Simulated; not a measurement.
# A basis-limit estimate, worked out

An elementary step of C3H7NO, closed shell (C₃H₇NO (COC(C)=N) → C₃H₇NO (C=C(N)OC); bonds formed: H1–N6; bonds broken: H1–C2). “Start” is the structure reached by relaxing down from the saddle towards the reactants; PBE0-D4/def2-TZVP structures. The saddle:

```json
{"atom": "H1", "x (Å)": "-0.4537", "y (Å)": "-1.7988", "z (Å)": "-0.7691"}
{"atom": "C2", "x (Å)": "1.0365", "y (Å)": "-1.4770", "z (Å)": "-0.6993"}
{"atom": "C3", "x (Å)": "0.2348", "y (Å)": "-0.3909", "z (Å)": "-0.2391"}
{"atom": "O4", "x (Å)": "0.6806", "y (Å)": "0.6946", "z (Å)": "0.3667"}
{"atom": "C5", "x (Å)": "-0.2790", "y (Å)": "1.5519", "z (Å)": "0.9682"}
{"atom": "N6", "x (Å)": "-1.0316", "y (Å)": "-0.7124", "z (Å)": "-0.4332"}
{"atom": "H7", "x (Å)": "1.1134", "y (Å)": "-1.4951", "z (Å)": "-1.7855"}
{"atom": "H8", "x (Å)": "1.9726", "y (Å)": "-1.7037", "z (Å)": "-0.1964"}
{"atom": "H9", "x (Å)": "-0.7797", "y (Å)": "2.1613", "z (Å)": "0.2116"}
{"atom": "H10", "x (Å)": "0.2688", "y (Å)": "2.2026", "z (Å)": "1.6471"}
{"atom": "H11", "x (Å)": "-1.0190", "y (Å)": "0.9672", "z (Å)": "1.5206"}
{"atom": "H12", "x (Å)": "-1.7437", "y (Å)": "0.0004", "z (Å)": "-0.5915"}
```

Program: an electronic-structure code. Basis: def2-TZVPP and def2-QZVPP. Cores are frozen in the correlated methods.

Energies in eV:

| quantity | saddle | start |
| --- | --- | --- |
| Hartree–Fock, triple zeta (X = 3) | -6719.76406 | -6723.36426 |
| Hartree–Fock, quadruple zeta (X = 4) | -6720.07591 | -6723.68068 |
| MP2 correlation, X = 3 | -26.41859 | -25.76962 |
| MP2 correlation, X = 4 | -28.21706 | -27.55238 |
| CCSD(T) correlation, X = 3 | -28.37793 | -27.80701 |

Problem. Work out the barrier at the basis limit: extrapolate Hartree–Fock as E(X) = E∞ + A exp(−7.88 √X) and the MP2 correlation as E(X) = E∞ + B X^−2.97 (the exponents that Neese and Valeev fitted for def2-TZVPP and QZVPP), then add CCSD(T) − MP2 in triple zeta.

Solution. Each step is linear, so take the differences first (saddle − start): Hartree–Fock 3.60020 (X = 3) and 3.60477 (X = 4); MP2 correlation -0.64897 and -0.66468; CCSD(T) correlation -0.57092.
Two points give E∞ = E(4) + w [E(4) − E(3)], with w = 1/(exp(7.88 (2 − √3)) − 1) = 0.1377 for Hartree–Fock and w = 1/((4/3)^2.97 − 1) = 0.7407 for the correlation.
Hartree–Fock: 3.60477 + 0.1377 × 0.00457 = 3.6054 eV.
MP2 correlation: -0.66468 + 0.7407 × (-0.01571) = -0.6763 eV.
CCSD(T) − MP2: -0.57092 − (-0.64897) = 0.0781 eV.
Sum: 3.6054 + (-0.6763) + 0.0781 = 3.0072 eV, or 69.35 kcal/mol. Plain CCSD(T) in triple zeta gives 3.0293 eV, so the larger basis shifts the result by -0.0221 eV.

No T1 diagnostic of these runs exceeds 0.015.

For scale, one of the runs: CCSD(T)/def2-TZVPP, 253 basis functions (an equivalent command: `dft run in.yaml --threads 4`). Hardware: 4 CPU threads, shared host. Wall time 2.2 min; peak host memory 6 GiB.
